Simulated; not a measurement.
An input meant for the cluster S3²⁺ (charge 2, singlet).

```yaml
crystal:
  periodic: [false, false, false]
  atoms:
    - {symbol: S, position_ang: [-0.987335, 1.818323, 1.052695]}
    - {symbol: S, position_ang: [2.133446, -0.135485, 0.062577]}
    - {symbol: S, position_ang: [-1.146111, -1.682838, -1.115272]}
basis:
  gaussian: {orbitals: x2c-TZVPPall}
total_charge: 2
hamiltonian: {xc: {name: PBE0}}
scf: {omitted_lower_state_checks: [starts]}
output: {forces: true}
```

```sh
$ dft run in.yaml --threads 4 --pin off --events-out ev --progress --plain --max-ram 3916MiB
```

It prints (some lines left out):

```
Functional definition: PBE0
921 factors; their error is unknown
mean field evaluation 1: about -32538.2933 eV, gradient 4.9e1 eV
mean field evaluation 2: about -32339.3659 eV, gradient 1.2e2 eV
mean field evaluation 4: about -32524.7745 eV, gradient 6.8e1 eV
mean field evaluation 8: about -32547.2110 eV, gradient 3.2e0 eV
mean field evaluation 16: about -32547.3461 eV, gradient 1.5e-2 eV
mean field evaluation 32: about -32547.3592 eV, gradient 2.9e-5 eV
mean field -32547.35918878 eV, -1196.0933887952 hartree, gradient 3.3e-8 eV, S^2 0.000000; 0 other end points of the search recorded, 0 dependent functions left out
reference -32547.35921603 eV, -1196.0933897968 hartree; 23, 23 occupied and 103, 103 virtual orbitals, 921 factors
Total energy: -32547.35921603 eV, -1196.0933897968 hartree
Relativity: scalar
Atom 0 at    -0.987335     1.818323     1.052695 Å, force     0.647376    -0.197295    -0.077237 eV/Å
Atom 1 at     2.133446    -0.135485     0.062577 Å, force    -1.308848     0.083135    -0.038381 eV/Å
Atom 2 at    -1.146111    -1.682838    -1.115272 Å, force     0.661472     0.114160     0.115618 eV/Å
Dipole moment:    -0.089193     0.005664    -0.002616 e Å
Checks for a lower state left out: starts
```

What is wrong with this run?

The coordinates are in bohr but typed as ångström. The run converged. The result belongs to that input, not to the species as meant.

Time and hardware: the calculation behind this (3 atoms in its input) took 6.5 s (wall time) on 4 threads of Arm Neoverse V1. The host was shared with other jobs. The program was a development build.
